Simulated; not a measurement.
in.yaml

```yaml
crystal:
  periodic: [false, false, false]
  atoms:
    - {symbol: Br, position_ang: [0.000000, -0.029650, 0.005261]}
    - {symbol: H, position_ang: [0.000000, 1.379753, -1.468206]}
    - {symbol: H, position_ang: [0.000000, 0.970725, 1.051108]}
basis:
  gaussian: {orbitals: cc-pVDZ}
total_charge: 1
magnetization: {spin_polarized: true, initial_magnetization: 0}
hamiltonian: {xc: {name: B3LYP}}
```

```sh
$ dft run in.yaml --threads 1 --pin off --events-out ev --progress --plain --max-ram 2393MiB
```

Log:

```
405 factors; integrals over basis functions are off by at most 1.3e-3 eV
mean field evaluation 1: about -70064.6992 eV, gradient 1.8e1 eV
mean field evaluation 2: about -70060.8275 eV, gradient 3.0e1 eV
mean field evaluation 4: about -70067.3868 eV, gradient 1.1e0 eV
mean field evaluation 8: about -70067.4075 eV, gradient 7.9e-3 eV
mean field evaluation 16: about -70067.0636 eV, gradient 2.8e0 eV
mean field -70067.40745699 eV, -2574.9297306499 hartree, gradient 2.5e-5 eV, S^2 0.000000; 1 other end points of the search recorded, 0 dependent functions left out
reference -70067.40761914 eV, -2574.9297366089 hartree; 18, 18 occupied and 19, 19 virtual orbitals, 405 factors
Total energy: -70067.40761914 eV, -2574.9297366089 hartree
```

Ran on 1 thread of Arm Neoverse V2, shared host: 1.1 s wall, 0.15 GiB peak host memory.
